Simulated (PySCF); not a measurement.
## How exact exchange moves a shielding

Molecule: `C(=C=C=CC)C`, C$_{6}$H$_{8}$.

Mapped SMILES: `[CH3:1][CH:2]=[C:3]=[C:4]=[CH:5][CH3:6]`. Hydrogens are named by the atom that carries them.

GIAO shieldings (ppm, equivalent atoms averaged) in PySCF 2.14 on the PBE0-D3(BJ)/def2-SVP geometry, basis pcSseg-1, gas phase, non-relativistic:

```csv
functional,exact exchange (%),σ(C1/C6)
BLYP,0,151.7
BP86,0,156.3
PBE,0,156.8
B3LYP,20,156.6
PBE0,25,162.2
mPW1PW91,25,161.2
HF,100,171.1
```

(1) Fit each shielding as a line in the percentage of exact exchange.

(2) What does the line predict for BHandHLYP (50 %), and what does the run give?

## Answers

(1) σ(C1/C6) = 155.5 + 0.16 x (rms 2.1 ppm). The functionals also differ in their semilocal parts, which the line can't hold; Hartree–Fock has no correlation at all.

(2) σ(C1/C6): 163.5 predicted, 162.6 computed ppm.

Run times: 7 timed runs behind this (inputs of 14 atoms) took 3.9 to 14 s of wall time each (median 8.2 s), on one thread (processor not recorded). Among them: HF/pcSseg-1 NMR shielding, 3.9 s; BLYP/pcSseg-1 NMR shielding, 14 s. This isn't a like-for-like benchmark.
